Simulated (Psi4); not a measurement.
# SiN2H6 (SMILES NN[SiH3]), step by step, part 2 of 3

Psi4 1.11. The steps go on from the part before.

**4. The doublet cation: a geometry optimisation at UCAM-B3LYP/def2-SVPD (density fitting) (run 3)**

Contents of job.inp:

```
memory 1600 MB

molecule system {
  1 2
  N     -0.560798     0.929334    -1.211233
  N     -0.287993     0.712927     0.149097
  Si     0.413440    -0.743332     0.776970
  H      0.283966     0.907945    -1.775814
  H     -1.235341     0.261285    -1.573931
  H     -0.545013     1.498517     0.729917
  H      1.757247    -1.002636     0.182011
  H     -0.430672    -1.933244     0.463046
  H      0.528108    -0.567303     2.248025
  symmetry c1
}

set globals {
  reference    uks
  geom_maxiter 50
}

result, w = optimize("cam-b3lyp/def2-SVPD", return_wfn=True)
```

Started as:

```
$ psi4 job.inp job.out -n 1
```

job.out:

```text
Psi4 1.11 release

gradient() will perform analytic gradient computation.

   => Loading Basis Set <=

    Name: DEF2-SVPD
    Role: ORBITAL
    Keyword: BASIS

         ---------------------------------------------------------
                                   SCF
                              UKS Reference
                        1 Threads,   1525 MiB Core
         ---------------------------------------------------------

  ==> Geometry <==

    Molecular point group: c1
    Full point group: C1

    Geometry (in Angstrom), charge = 1, multiplicity = 2:

       Center              X                  Y                   Z               Mass
    ------------   -----------------  -----------------  -----------------  -----------------
         N           -0.561478251044     0.907431957322    -1.326329775320    14.003074004430
         N           -0.288673251044     0.691024957322     0.034000224680    14.003074004430
         SI           0.412759748956    -0.765234042678     0.661873224680    27.976926534650
[... 5 lines of this table left out ...]
         H            0.527427748956    -0.589205042678     2.132928224680     1.007825032230

  Running in c1 symmetry.

  Rotational constants: A =      1.03567  B =      0.17701  C =      0.16375 [cm^-1]
  Rotational constants: A =  31048.69822  B =   5306.61270  C =   4909.11977 [MHz]
  Nuclear repulsion =  116.459559482210921

  Charge       = 1
  Multiplicity = 2
  Electrons    = 33
  Nalpha       = 17
  Nbeta        = 16

  ==> Algorithm <==

  SCF Algorithm Type is DF.
  DIIS enabled.
  MOM disabled.
  Fractional occupation disabled.
  Guess Type is SAD.
  Energy threshold   = 1.00e-08
  Density threshold  = 1.00e-08
  Integral threshold = 1.00e-12

  ==> Primary Basis <==

  Basis Set: DEF2-SVPD
    Blend: DEF2-SVPD
    Number of shells: 50
    Number of basis functions: 112
    Number of Cartesian functions: 118
    Spherical Harmonics?: true
    Max angular momentum: 2

  ==> DFT Potential <==

   => LibXC <=

    Version 7.1.2

   => Composite Functional: CAM-B3LYP <=

    CAM-B3LYP Hyb-GGA Exchange-Correlation Functional

    Deriv               =              1
    GGA                 =           TRUE
    Meta                =          FALSE

    Exchange Hybrid     =           TRUE
    MP2 Hybrid          =          FALSE

   => Exchange Functionals <=

    0.3500         Becke 88 [omega = 0.3300]
    0.4600   Short-range recipe for B88 functional - erf [omega = 0.3300]

   => Exact (HF) Exchange <=

    0.4600            HF,LR [omega = 0.3300]
    0.1900               HF

   => Correlation Functionals <=

    0.1900   Vosko, Wilk & Nusair (VWN5)
    0.8100   Lee, Yang & Parr

   => LibXC Density Thresholds  <==

    XC_HYB_GGA_XC_CAM_B3LYP:  1.00E-14

   => Molecular Quadrature <=

    Radial Scheme          =       TREUTLER
    Pruning Scheme         =           NONE
    Nuclear Scheme         =       TREUTLER

    Blocking Scheme        =         OCTREE
    BS radius alpha        =              1
    Pruning alpha          =              1
    Radial Points          =             75
    Spherical Points       =            302
    Total Points           =         195573
    Total Blocks           =           1534
    Max Points             =            256
    Max Functions          =            111
    Weights Tolerance      =       1.00E-15

   => Loading Basis Set <=

    Name: (DEF2-SVPD AUX)
    Role: JKFIT
    Keyword: DF_BASIS_SCF

  ==> Integral Setup <==

  DFHelper Memory: AOs need 0.113 GiB; user supplied 0.553 GiB.
  SCF_SUBTYPE=INCORE selected. In-core MEM_DF algorithm will be used.
  Using in-core AOs.

  ==> MemDFJK: Density-Fitted J/K Matrices <==

    J tasked:                   Yes
    K tasked:                   Yes
    wK tasked:                  Yes
    Omega:                3.300E-01
    Memory [MiB]:               566
    Algorithm:                 Core
    Schwarz Cutoff:           1E-12
    Mask sparsity (%):       0.1594
    Fitting Condition:        1E-10

   => Auxiliary Basis Set <=

  Basis Set: (DEF2-SVPD AUX)
    Blend: DEF2-UNIVERSAL-JKFIT
    Number of shells: 124
    Number of basis functions: 390
    Number of Cartesian functions: 461
    Spherical Harmonics?: true
    Max angular momentum: 4

  Cached 100.0% of DFT collocation blocks in 0.565 [GiB].

  Minimum eigenvalue in the overlap matrix is 2.6904033416E-04.
  Reciprocal condition number of the overlap matrix is 3.0823396106E-05.
    Using symmetric orthogonalization.

  ==> Pre-Iterations <==

  SCF Guess: Superposition of Atomic Densities via on-the-fly atomic UHF (no occupation information).

   -------------------------
    Irrep   Nso     Nmo
   -------------------------
     A        112     112
   -------------------------
    Total     112     112
   -------------------------

  ==> Iterations <==

                           Total Energy        Delta E     RMS |[F,P]|

[... 8 lines left out ...]
   @DF-UKS iter   8:  -402.02200638023521   -6.17819e-06   4.62900e-06 DIIS
[... 17 lines left out ...]
   @Spin Contamination Metric:   7.115680807E-03
[... 56 lines left out ...]
    DFT Exchange-Correlation Energy =     -27.2586484431078837
[... 158 lines left out ...]
	   Step    Total Energy     Delta E     Max Force     RMS Force      Max Disp      RMS Disp   ~
[... 148 lines left out ...]
   @DF-UKS iter   6:  -402.03193895960419   -2.88326e-06   4.39544e-06 DIIS
[... 17 lines left out ...]
   @S^2 Expected:                7.500000000E-01
[... 19 lines left out ...]
    Empirical Dispersion Energy =           0.0000000000000000
[... 127 lines left out ...]
	  Convergence Criteria     1.00e-06 *    3.00e-04 *             o    1.20e-03 *             o
[... 116 lines left out ...]
   @DF-UKS iter   7:  -402.03717396378261   -1.60887e-04   2.34365e-05 DIIS
[... 17 lines left out ...]
   @S^2 Expected:                7.500000000E-01
[... 19 lines left out ...]
    Empirical Dispersion Energy =           0.0000000000000000
[... 127 lines left out ...]
	  Convergence Criteria     1.00e-06 *    3.00e-04 *             o    1.20e-03 *             o
[... 116 lines left out ...]
   @DF-UKS iter   7:  -402.05099146453915   -5.70708e-05   6.99898e-06 DIIS
[... 17 lines left out ...]
   @S^2 Observed:                7.550232759E-01
[... 19 lines left out ...]
    VV10 Nonlocal Energy =                  0.0000000000000000
[... 196 lines left out ...]
    Weights Tolerance      =       1.00E-15
[... 47 lines left out ...]
   @DF-UKS iter   8:  -402.06435017984171   -2.28423e-07   1.04267e-06 DIIS
[... 17 lines left out ...]
   @S   Observed:                5.000000000E-01
[... 42 lines left out ...]
 Dipole X            :         -0.2943594            0.4009653            0.1066059
[... 211 lines left out ...]
   @DF-UKS iter   0:  -402.09248386703348   -4.02092e+02   1.50478e-03
[... 9 lines left out ...]
   @DF-UKS iter  10:  -402.07672210023850   -8.35598e-11   2.22416e-08 DIIS
[... 27 lines left out ...]
    Nuclear Repulsion Energy =            112.6477734582288690
[... 74 lines left out ...]
    Weights Tolerance      =       1.00E-15
[... 169 lines left out ...]
   @DF-UKS iter   3:  -402.08578064630376   -4.19261e-04   8.91437e-05 DIIS
[... 17 lines left out ...]
   @Spin Contamination Metric:   4.575081058E-03
[... 19 lines left out ...]
    DFT Exchange-Correlation Energy =     -27.2577504865290692
[... 126 lines left out ...]
	   Step    Total Energy     Delta E     Max Force     RMS Force      Max Disp      RMS Disp
[... 99 lines left out ...]
   @DF-UKS iter   6:  -402.08883919136542   -1.09288e-06   3.17133e-06 DIIS
[... 17 lines left out ...]
   @S   Expected:                5.000000000E-01
[... 19 lines left out ...]
    Total Energy =                       -402.0888393800459539
[... 113 lines left out ...]
    One-Electron Energy =                -772.9577753824096362
[... 121 lines left out ...]
	                                 ==> Convergence Check <==
[... 104 lines left out ...]
   @DF-UKS iter   4:  -402.08958956083848   -1.83842e-06   6.07271e-06 DIIS
[... 17 lines left out ...]
   @S^2 Observed:                7.545997201E-01
[... 19 lines left out ...]
    VV10 Nonlocal Energy =                  0.0000000000000000
[... 196 lines left out ...]
    Weights Tolerance      =       1.00E-15
[... 29 lines left out ...]
   @DF-UKS iter   8:  -402.08962096367082   -7.80460e-11   2.22558e-08 DIIS
[... 27 lines left out ...]
    Nuclear Repulsion Energy =            115.1723734771792635
[... 74 lines left out ...]
    Weights Tolerance      =       1.00E-15
[... 151 lines left out ...]
   @DF-UKS iter   3:  -402.08962745683078   -1.12777e-07   1.89724e-06 DIIS
[... 17 lines left out ...]
   @S   Expected:                5.000000000E-01
[... 19 lines left out ...]
    Total Energy =                       -402.0896274915356798
[... 215 lines left out ...]
                           Total Energy        Delta E     RMS |[F,P]|
[... 10 lines left out ...]
   @DF-UKS iter   9:  -402.08963343930014   -3.24007e-12   2.75688e-09 DIIS
[... 27 lines left out ...]
    One-Electron Energy =                -773.5729605783338911
[... 121 lines left out ...]
	                                 ==> Convergence Check <==
[... 104 lines left out ...]
   @DF-UKS iter   4:  -402.08963405434190   -3.37366e-09   2.72540e-07 DIIS
[... 17 lines left out ...]
   @S   Observed:                5.000000000E-01
[... 38 lines left out ...]
    Final Occupation by Irrep:
              A
    DOCC [    16 ]
    SOCC [     1 ]
    NA   [    17 ]
    NB   [    16 ]

  @DF-UKS Final Energy:  -402.08963405532455

   => Energetics <=

    Nuclear Repulsion Energy =            115.1688133996533736
    One-Electron Energy =                -773.5572642192813646
    Two-Electron Energy =                 283.5644078827982071
    DFT Exchange-Correlation Energy =     -27.2655911184947328
    Empirical Dispersion Energy =           0.0000000000000000
    VV10 Nonlocal Energy =                  0.0000000000000000
    Total Energy =                       -402.0896340553245523

  UHF NO Occupations:
  HONO-2 :   15  A 1.9995489
  HONO-1 :   16  A 1.9986701
  HONO-0 :   17  A 1.0000000
  LUNO+0 :   18  A 0.0013299
  LUNO+1 :   19  A 0.0004511
  LUNO+2 :   20  A 0.0002565
  LUNO+3 :   21  A 0.0001025

Computation Completed

Properties will be evaluated at   0.000000,   0.000000,   0.000000 [a0]

Properties computed using the SCF density matrix

 Multipole Moments:

 ------------------------------------------------------------------------------------
     Multipole            Electronic (a.u.)      Nuclear  (a.u.)        Total (a.u.)
 ------------------------------------------------------------------------------------

 L = 1.  Multiply by 2.5417464519 to convert [e a0] to [Debye]
 Dipole X            :         -0.2090497           -0.1405128           -0.3495625
 Dipole Y            :          0.7426078            0.1110980            0.8537058
 Dipole Z            :         -0.2584955           -0.5374885           -0.7959839
 Magnitude           :                                                    1.2184408

 ------------------------------------------------------------------------------------

	total time  =         15 seconds =       0.25 minutes

         ------------------------------------------------------------
                                   SCF GRAD
         ------------------------------------------------------------

  ==> Geometry <==

    Molecular point group: c1
    Full point group: C1

    Geometry (in Angstrom), charge = 1, multiplicity = 2:

       Center              X                  Y                   Z               Mass
    ------------   -----------------  -----------------  -----------------  -----------------
         N           -0.476027178012     0.868901051779    -1.365690270767    14.003074004430
         N           -0.177288265327     0.754722590578    -0.093688145275    14.003074004430
         SI           0.332749964360    -0.817795138443     0.751897799303    27.976926534650
[... 5 lines of this table left out ...]
         H            0.482284197227    -0.362081524790     2.143787847009     1.007825032230

  Nuclear repulsion =  115.168813399653374

   => Molecular Quadrature <=

    Radial Scheme          =       TREUTLER
    Pruning Scheme         =           NONE
    Nuclear Scheme         =       TREUTLER

    Blocking Scheme        =         OCTREE
    BS radius alpha        =              1
    Pruning alpha          =              1
    Radial Points          =             75
    Spherical Points       =            302
    Total Points           =         195609
    Total Blocks           =           1512
    Max Points             =            256
    Max Functions          =            111
    Weights Tolerance      =       1.00E-15

  -Total Gradient:
     Atom            X                  Y                   Z
    ------   -----------------  -----------------  -----------------
       1       -0.000036375289    -0.000048668480    -0.000079610282
       2        0.000055068959     0.000066115415     0.000139088222
       3       -0.000032486304    -0.000028429021    -0.000014190107
[... 5 lines of this table left out ...]
       9        0.000030991782    -0.000004392853    -0.000001619752

	total time  =          5 seconds =       0.08 minutes

    			-----------------------------------------

    			 OPTKING 3.0: for geometry optimizations

    			        with contributions from

    			-----------------------------------------

	                            ===> Fragment 1 <==

	 Z (Atomic Numbers)          Masses                          Geom
	       7.000000            14.003074         -0.89956099  1.64198502 -2.58078058
	       7.000000            14.003074         -0.33502627  1.42621900 -0.17704494
	      14.000000            27.976927          0.62880630 -1.54540884  1.42088092
[... 5 lines of this table left out ...]
	       1.000000             1.007825          0.91138505 -0.68423492  4.05117190

	 - Coordinate -           - BOHR/RAD -       - ANG/DEG -
	 R(1,2)           =         2.478548           1.311591
	 R(1,4)           =         1.921961           1.017058
	 R(1,5)           =         1.921467           1.016797
[... 26 lines of this table left out ...]
	 D(6,2,3,9)       =         0.041136           2.356902

	        --- Internal Coordinate Step in ANG or DEG, aJ/ANG or AJ/DEG ---
	-------------------------------------------------------------------------------
	           Coordinate      Previous         Force          Change          New
	           ----------      --------        ------          ------        ------
	               R(1,2)       1.31159       -0.00055       -0.00005       1.31154
	               R(1,4)       1.01706        0.00005        0.00006       1.01711
	               R(1,5)       1.01680        0.00004        0.00004       1.01684
[... 26 lines of this table left out ...]
	           D(6,2,3,9)       2.35690        0.00000        0.45090       2.80780
	-------------------------------------------------------------------------------

	                                 ==> Convergence Check <==

	Measures of convergence in internal coordinates in au.

	Criteria marked as inactive (o), active & met (*), and active & unmet ( ).

	----------------------------------------------------------------------------------------------
	   Step    Total Energy     Delta E     Max Force     RMS Force      Max Disp      RMS Disp
	----------------------------------------------------------------------------------------------
	  Convergence Criteria     1.00e-06 *    3.00e-04 *             o    1.20e-03 *             o
	----------------------------------------------------------------------------------------------
	    14    -402.08963406   -6.16e-07 *    1.21e-04 *    3.50e-05 o    7.87e-03      3.18e-03 o  ~
	----------------------------------------------------------------------------------------------

Next Geometry in Ang
	Fragment 1 (Ang)

	    N  -0.4757291098   0.8695569387  -1.3662616416
	    N  -0.1763819767   0.7541111310  -0.0945674684
	   Si   0.3333310301  -0.8180068649   0.7519435907
[... 5 lines of this table left out ...]
	    H   0.4777685473  -0.3615903010   2.1441690096

    Final optimized geometry and variables:
    Molecular point group: c1
    Full point group: C1

    Geometry (in Angstrom), charge = 1, multiplicity = 2:

    N           -0.476027178012     0.868901051779    -1.365690270767
    N           -0.177288265327     0.754722590578    -0.093688145275
    SI           0.332749964360    -0.817795138443     0.751897799303
[... 5 lines of this table left out ...]
    H            0.482284197227    -0.362081524790     2.143787847009

    Psi4 run time: 0:05:50.20

[set-up sections that repeat, and orbital energies of the middle runs, are left out above]
```

Standard output:

```text
Optimizer: Optimization complete!
```

Wall time 5.9 min (1 thread of AMD EPYC 7R43 (Zen 3), shared host); peak memory 0.97 GiB.

Step by step:

| step | energy from the first frame kept (eV) | largest force (eV/Å) |
| --- | --- | --- |
| 0 | 0.0000 | 3.6409 |
| 1 | -0.2703 | 1.6633 |
| 2 | -0.4135 | 0.7947 |
| 3 | -0.7888 | 2.2870 |
| 4 | -1.1522 | 2.1704 |
| 5 | -1.4889 | 1.2859 |
| 6 | -1.7377 | 0.9353 |
| 7 | -1.8186 | 0.3171 |
| 8 | -1.8328 | 0.4099 |
| 9 | -1.8390 | 0.1878 |
| 10 | -1.8399 | 0.0390 |
| 11 | -1.8400 | 0.0277 |
| 12 | -1.8402 | 0.0051 |
| 13 | -1.8402 | 0.0084 |

After the run. Bond lengths: N1–N2 1.312 Å, N2–Si3 1.857 Å, N1–H4 1.017 Å, N1–H5 1.017 Å, N2–H6 1.020 Å, Si3–H7 1.476 Å, Si3–H8 1.476 Å, Si3–H9 1.472 Å. Some angles: N1–N2–Si3 125.3°, N1–N2–H6 113.4°, Si3–N2–H6 121.3°, N2–N1–H4 120.6°, N2–N1–H5 119.9°, N2–Si3–H7 104.3°, N2–Si3–H8 104.0°, N2–Si3–H9 101.3°, H4–N1–H5 119.6°, H7–Si3–H8 113.5°.

**5. The doublet anion: the energy at UCAM-B3LYP/def2-SVPD (density fitting) (run 4)**

Contents of h6n2si.in:

```
memory 1600 mb

molecule m {
  -1 2
  N
  N 1 1.404191
  Si 2 1.734048 1 123.97206
  H 1 1.016285 2 111.92841 3 -61.97726
  H 1 1.016291 4 109.85341 2 -124.98022
  H 2 1.010229 1 112.81189 4 118.07692
  H 3 1.492324 2 111.45783 6 -120.31745
  H 3 1.492302 7 106.67452 2 121.78583
  H 3 1.48598 8 110.26448 7 -119.69305
  units angstrom
  symmetry c1
}

set {
  basis def2-SVPD
  reference uks
}

energy("cam-b3lyp")
print_variables()
```

Started as:

```
$ psi4 h6n2si.in h6n2si.out -n 1
```

h6n2si.out, cut to the lines that bear on the results:

```text
[...]
  Running in c1 symmetry.
[...]
  Nuclear repulsion =  116.459565571041679
[...]
  Multiplicity = 2
[...]
  Nalpha       = 18
  Nbeta        = 17
[...]
    Number of basis functions: 112
[...]
   @DF-UKS iter   1:  -401.99937852183126   -1.74385e-01   6.46490e-03 DIIS/ADIIS
[...]
   @DF-UKS iter  15:  -402.30350407674064   -5.72878e-08   2.42820e-07 DIIS
[...]
   @S^2 Observed:                7.508035021E-01
[...]
  @DF-UKS Final Energy:  -402.30350407674064
   => Energetics <=
    Nuclear Repulsion Energy =            116.4595655710416793
    One-Electron Energy =                -790.3160861555745669
    Two-Electron Energy =                 299.0718356793648809
    DFT Exchange-Correlation Energy =     -27.5188191715726873
    Empirical Dispersion Energy =           0.0000000000000000
    VV10 Nonlocal Energy =                  0.0000000000000000
    Total Energy =                       -402.3035040767406372
[...]
```

Wall time 26 s (1 thread of AMD EPYC 7R43 (Zen 3), shared host); peak memory 0.9 GiB.

(Part 2 of 3 ends here.)
